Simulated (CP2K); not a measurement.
**GFN2-xTB run of SF4 (sulfur tetrafluoride)**

Aim: the vertical ionisation energy of SF4 (sulfur tetrafluoride) at GFN2-xTB, from 2 runs. 

The calculation is run with CP2K 2026.2.

## (1) Starting point

SF4 has 5 atoms, charge 0, and is taken as a singlet. As SMILES, `FS(F)(F)F`. Geometry: relaxed at PBE0-D4/def2-TZVP.

Bond lengths: F1–S2 1.553 Å, S2–F3 1.649 Å, S2–F4 1.649 Å, S2–F5 1.553 Å. Angles: F1–S2–F3 87.6°, F1–S2–F4 87.6°, F1–S2–F5 101.3°, F3–S2–F4 172.5°, F3–S2–F5 87.6°, F4–S2–F5 87.6°.

## (2) The energy at GFN2-xTB

The input, calc.inp:

```
&FORCE_EVAL
   METHOD QUICKSTEP
   &DFT
      ! Quickstep
      &QS
         METHOD XTB
         EPS_DEFAULT 1.0E-10
         &XTB
            GFN_TYPE TBLITE
            &TBLITE
               METHOD GFN2
            &END TBLITE
            CHECK_ATOMIC_CHARGES F
         &END XTB
      &END QS
      ! cluster boundary conditions
      &POISSON
         PERIODIC NONE
         POISSON_SOLVER ANALYTIC
      &END POISSON
      ! SCF settings
      &SCF
         SCF_GUESS ATOMIC
         EPS_SCF 1.0E-06
         MAX_SCF 150
         ADDED_MOS 8
         &DIAGONALIZATION
            ALGORITHM STANDARD
         &END DIAGONALIZATION
         &MIXING
            METHOD DIRECT_P_MIXING
            ALPHA 0.4
         &END MIXING
      &END SCF
      ! extra output
      &PRINT
         &MOMENTS
            PERIODIC F
            REFERENCE COM
            MAX_MOMENT 1
         &END MOMENTS
         &MO ON
            ENERGIES T
            OCCUPATION_NUMBERS T
            NDIGITS 6
            &EACH
               QS_SCF 0
            &END EACH
            ADD_LAST NUMERIC
         &END MO
         &HIRSHFELD OFF
         &END HIRSHFELD
      &END PRINT
   &END DFT
   &SUBSYS
      &CELL
         ABC 15 13.6 14
         PERIODIC NONE
      &END CELL
      &COORD
         F     -0.561200    -0.228000     1.172800
         S      0.064000    -0.357400    -0.243000
         F      1.536700    -0.462000     0.491400
         F     -1.440100    -0.077300    -0.858200
         F      0.400600     1.124600    -0.563100
      &END COORD
      &TOPOLOGY
         &CENTER_COORDINATES
         &END CENTER_COORDINATES
      &END TOPOLOGY
   &END SUBSYS
&END FORCE_EVAL

&GLOBAL
   PROJECT calc
   RUN_TYPE ENERGY
   PRINT_LEVEL MEDIUM
&END GLOBAL
```

Launch:

```bash
OMP_NUM_THREADS=1 cp2k.psmp -i calc.inp > calc.out 2>&1
```

Output:

```text
CP2K| version string:                                       CP2K version 2026.2
[...]
 GLOBAL| Method name                                                        CP2K
[...]
 GLOBAL| Run type                                                         ENERGY
[...]
                             - Atoms:                                          5
[...]
                             - Spherical basis functions:                     25
[...]
 Number of electrons:                                                         34
[...]
  *** SCF run converged in    11 steps ***
[...]
  Fermi energy:                                                -0.26189821476666
[...]
 TB_DIPOLE| Moment [Debye]          0.58186553      -3.24849510      -2.20849752
 TB_DIPOLE| Derivative [a.u.]       0.00000000       0.00000000       0.00000000
[...]
 ENERGY| Total FORCE_EVAL ( QS ) energy [hartree]            -22.253341549112793
[...]
```

Wall time 0.24 s (1 thread of Arm Neoverse V1, shared host).

## (3) The doublet cation at the same level

The input, gas.inp:

```
&GLOBAL
 PROJECT_NAME gas
 RUN_TYPE ENERGY
 PRINT_LEVEL MEDIUM
&END GLOBAL

&FORCE_EVAL
 METHOD Quickstep
 &DFT
  CHARGE 1
  MULTIPLICITY 2
  UKS T
  &QS
   METHOD XTB
   EPS_DEFAULT 1.0E-10
   &XTB
    GFN_TYPE TBLITE
    &TBLITE
     METHOD GFN2
    &END TBLITE
    CHECK_ATOMIC_CHARGES F
   &END XTB
  &END QS
  &POISSON
   PERIODIC NONE
   POISSON_SOLVER ANALYTIC
  &END POISSON
  &SCF
   SCF_GUESS ATOMIC
   EPS_SCF 1.0E-06
   MAX_SCF 150
   ADDED_MOS 8
   &DIAGONALIZATION
    ALGORITHM STANDARD
   &END DIAGONALIZATION
   &MIXING
    METHOD DIRECT_P_MIXING
    ALPHA 0.4
   &END MIXING
   &SMEAR ON
    METHOD FERMI_DIRAC
    ELECTRONIC_TEMPERATURE [K] 300
    FIXED_MAGNETIC_MOMENT 1.0
   &END SMEAR
  &END SCF
  &PRINT
   &MOMENTS
    PERIODIC F
    REFERENCE COM
    MAX_MOMENT 1
   &END MOMENTS
   &MO ON
    ENERGIES T
    OCCUPATION_NUMBERS T
    NDIGITS 6
    &EACH
     QS_SCF 0
    &END EACH
    ADD_LAST NUMERIC
   &END MO
   &HIRSHFELD OFF
   &END HIRSHFELD
  &END PRINT
 &END DFT
 &SUBSYS
  &CELL
   ABC [angstrom] 15 13.6 14
   PERIODIC NONE
  &END CELL
  &COORD
   F     -0.561200    -0.228000     1.172800
   S      0.064000    -0.357400    -0.243000
   F      1.536700    -0.462000     0.491400
   F     -1.440100    -0.077300    -0.858200
   F      0.400600     1.124600    -0.563100
  &END COORD
  &TOPOLOGY
   &CENTER_COORDINATES
   &END CENTER_COORDINATES
  &END TOPOLOGY
 &END SUBSYS
&END FORCE_EVAL
```

Launch:

```bash
OMP_NUM_THREADS=1 cp2k.psmp -i gas.inp -o gas.out
```

Output:

```text
CP2K| version string:                                       CP2K version 2026.2
[...]
 GLOBAL| Method name                                                        CP2K
[...]
 GLOBAL| Run type                                                         ENERGY
[...]
                             - Atoms:                                          5
[...]
                             - Spherical basis functions:                     25
[...]
 Number of electrons:                                                         17
[...]
  *** SCF run converged in    12 steps ***
[...]
  Fermi energy:                                                -0.64028441154848
[...]
 TB_DIPOLE| Moment [Debye]          0.71932869      -4.01711757      -2.73121236
 TB_DIPOLE| Derivative [a.u.]       0.00000000       0.00000000       0.00000000
[...]
 ENERGY| Total FORCE_EVAL ( QS ) energy [hartree]            -21.642978208055219
[...]
```

Run time: 0.26 s. Hardware: 1 thread of Arm Neoverse V1, shared host.

## (4) Summary of results

At GFN2-xTB:

| quantity | value |
| --- | --- |
| singlet SF4: total energy | -22.25334 Eh |
| singlet SF4: dipole moment (from atomic charges alone) | 3.97 D |
| singlet SF4: HOMO energy | -12.89 eV |
| singlet SF4: LUMO energy | -6.25 eV |
| singlet SF4: HOMO–LUMO gap | 6.64 eV |
| doublet cation: total energy | -21.64298 Eh |
| doublet cation: HOMO energy (highest over α and β) | -20.64 eV |
| doublet cation: LUMO energy (lowest over α and β) | -20.30 eV |
| vertical ionisation energy (to the doublet cation) | 16.609 eV |

The vertical ionisation energy comes to 16.61 eV (1603 kJ/mol). No empirical shift is applied, and without it xTB methods put this difference several eV too high. The dipole (singlet SF4) comes from point charges on the atoms alone, without atomic dipoles, so it is partial.
